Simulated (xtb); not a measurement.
xtb input (GFN2-xTB):

```bash
xtb mol.xyz --gfn 2 --ohess tight --chrg -1 --uhf 0
```
mol.xyz:
```
7

C      0.02994619     0.19115866    -0.77991610
Si     0.01071617     0.17784713     1.05817619
H     -0.02355148    -0.85425117    -1.19557061
H     -0.90045508     0.70651757    -1.16105260
H      0.86685625     0.73922292    -1.18358087
H     -1.16786127    -0.47341857     1.62070509
H      1.22831919    -0.49794094     1.61455895
```

From its output:

```
[ERROR] Program stopped due to fatal error
-3- Single point calculation terminated
-2- xtb_calculator_singlepoint: Electronic structure method terminated
-1- scf: Self consistent charge iterator did not converge
########################################################################
```

Convergence was not reached.
